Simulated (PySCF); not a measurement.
A series of substituents X on one scaffold: ethynyl-X. Gas-phase values, no solvent. One relaxed conformer stands for each flexible species; it need not be the lowest. Strings in code marks are SMILES.

Quantity: vertical ionisation energy (energy after one electron is removed minus that of the parent at the parent's geometry), in eV.

A: `C#CC`
B: `C#C`
C: `C#COC`
D: `C#CN`
E: `BC#C`
F: `C#CCF`

Problem. Order them by vertical ionisation energy (energy after one electron is removed minus that of the parent at the parent's geometry) (lowest first) at the level ωB97X-D3(BJ)/def2-TZVP // B3LYP-D3(BJ)/def2-TZVP (PySCF).

Solution. D (9.14 eV), C (9.58 eV), A (10.39 eV), E (10.66 eV), F (10.89 eV), B (11.39 eV)
